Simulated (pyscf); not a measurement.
**Routes from NH₃ + H₂N–SiH₃**

Candidate steps break at most two bonds and form at most two. Each was searched with GFN2-xTB (tblite) first. Structures and frequencies: ωB97X-D3(BJ)/def2-SVP in PySCF. Energies: ωB97M-D3(BJ)/def2-TZVP, eV, from the separated reactants, singlet surface; ΔG‡ with ideal gas, 1 atm, RRHO with modes under 100 cm⁻¹ raised to 100, one conformer, R ln 2 for chiral ones without a mode under 150 cm⁻¹.

```tsv
products	type	ΔE‡	ΔE	ΔG‡ 298 K	ΔG‡ 900 K	ν‡ (cm⁻¹)
H₂N–SiH₂–NH₂ + H₂	four-centre exchange	1.44	-0.46	1.84	2.80	1384i
H₂N–SiH₃ + NH₃	four-centre exchange	2.65	0.00	3.07	3.81	725i
H₂N–NH₂ + SiH₄	four-centre exchange	5.89	+2.22	6.24	7.17	1229i
```

Row 2 is an identity reaction: a hydrogen on Si and one on the N of NH₃ trade places, while the Si–N bond stays. On the product side the descent ends in a complex (not fully relaxed), 0.18 eV under the separated species and 2.92 eV under the saddle at ωB97X-D3(BJ)/def2-TZVP. 

Plain bond fissions and candidates not yet searched are not listed, and one of them may be faster. Each barrier is that of the saddle found; lower ones may exist. The closed-shell reference at the saddle of row 3 is unstable to symmetry breaking; treat that barrier with care.
